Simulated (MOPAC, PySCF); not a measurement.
C7H10 with the pieces (SMILES) C1=C2CCC(C1)C2, neutral singlet in the gas phase. 

Cartesian coordinates (Å):
```xyz
17

C     -1.4773     0.6250     0.3705
C     -0.8606    -0.8427     0.5731
C      0.4440    -0.9015    -0.3208
C      1.6182    -0.0344     0.2700
C      0.8409     1.2814     0.4054
C     -0.2671     1.1563    -0.3754
C      0.0249     0.0768    -1.4270
H     -2.4129     0.6029    -0.2096
H     -1.6616     1.1190     1.3347
H     -1.5667    -1.6175     0.2358
H     -0.6415    -1.0276     1.6366
H      0.7201    -1.9316    -0.6042
H      2.4943    -0.0595    -0.4043
H      1.9674    -0.3509     1.2666
H      0.8058     1.7966     1.3715
H     -0.8625    -0.2328    -2.0000
H      0.8346     0.3403    -2.1229
```
Charge 0, spin multiplicity 1.

All levels are single points at this geometry (B3LYP-D3(BJ)/def2-SVP); Pople sets use spherical d functions. Orbital energies aren't observables, and empty levels follow the basis.

PBE0-D3(BJ)/def2-TZVP in PySCF gives HOMO (eV) = -5.91.

Estimate the HOMO (eV) from each of these levels: CAM-B3LYP-D3(BJ)/def2-TZVP in PySCF; PBE-D3(BJ)/def2-TZVP in PySCF; B3LYP/6-31G* in PySCF; HF/6-31G* in PySCF; AM1 in MOPAC; PM3 in MOPAC; PM6 in MOPAC; PM7 in MOPAC.


| level | HOMO (eV) |
|---|---|
| CAM-B3LYP-D3(BJ)/def2-TZVP in PySCF | -7.22 |
| PBE-D3(BJ)/def2-TZVP in PySCF | -4.88 |
| B3LYP/6-31G* in PySCF | -5.43 |
| HF/6-31G* in PySCF | -7.99 |
| AM1 in MOPAC | -8.75 |
| PM3 in MOPAC | -8.95 |
| PM6 in MOPAC | -8.56 |
| PM7 in MOPAC | -8.66 |
